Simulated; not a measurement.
# Rock-salt CaO: band gap by level of theory

No measured gap is used here.

PBE-D3(BJ) is at its own relaxed cell (13.68 Å³/atom), the other levels at the measured cell (13.92 Å³/atom).

**Question.** Put these levels in order of the band gap that they give for rock-salt CaO, smallest first: B3LYP (VWN-RPA form), Hartree–Fock, LDA, PBE-D3(BJ), r²SCAN.

**Answer.** LDA (3.49 eV), PBE-D3(BJ) (3.65 eV), r²SCAN (4.20 eV), B3LYP (VWN-RPA form) (5.67 eV), Hartree–Fock (13.97 eV)

Computed values are for a static lattice.  Values are at the measured cell; PBE-D3(BJ) at the level's own relaxed cell. Cutoffs and k meshes differ between the levels. The program's density-functional and Hartree–Fock values are scalar-relativistic unless marked +SOC, with PAW data made under PBE.
